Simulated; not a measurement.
The input, for the program:

```yaml
crystal:
  periodic: [false, false, false]
  atoms:
    - {symbol: Ti, position_ang: [0.000000, 0.000000, -0.050233]}
    - {symbol: O, position_ang: [0.000000, 0.000000, -1.751733]}
    - {symbol: H, position_ang: [0.000000, 0.000000, 1.801967]}
basis:
  gaussian: {orbitals: STO-3G}
magnetization: {spin_polarized: false, initial_magnetization: 1}
correlation: {active_space: {window: {electrons: 13, orbitals: 7}, fixed_orbitals: true, states: [{multiplicity: 2, weights: [1, 0.5]}]}}
scf: {lower_state_search: light}
```

```sh
$ dft run in.yaml --threads 1 --pin off --events-out ev --progress --plain --max-ram 2393MiB
```

Output:

```
468 factors; integrals over basis functions are off by at most 1.4e-7 eV
mean field evaluation 1: about -24865.0065 eV, gradient 4.8e1 eV
mean field evaluation 2: about -24865.0391 eV, gradient 4.8e1 eV
mean field evaluation 4: about -24874.6070 eV, gradient 8.2e0 eV
mean field evaluation 8: about -24874.8821 eV, gradient 2.2e-1 eV
mean field evaluation 16: about -24873.8288 eV, gradient 7.8e-4 eV
mean field evaluation 32: about -24873.7063 eV, gradient 6.6e0 eV
mean field evaluation 64: about -24873.8243 eV, gradient 1.7e-5 eV
mean field evaluation 96: about -24874.8829 eV, gradient 3.2e-6 eV
mean field -24874.88289841 eV, -914.1350857155 hartree, gradient 3.2e-6 eV, S^2 0.750000; 8 other end points of the search recorded, 0 dependent functions left out
reference -24874.88289841 eV, -914.1350857155 hartree; 16, 15 occupied and 8, 9 virtual orbitals, 468 factors
state -24874.88289841 eV, -914.1350857155 hartree
state -24870.63649460 eV, -913.9790332536 hartree
Total energy: -24873.46743048 eV, -914.0830682282 hartree
```

The total printed last is the weighted mean of the 2 states, 1.415 eV above the lowest of them, and is no single state's energy.

Ran on 1 thread of Arm Neoverse V1, shared host: 0.57 s wall, 0.07 GiB peak host memory.
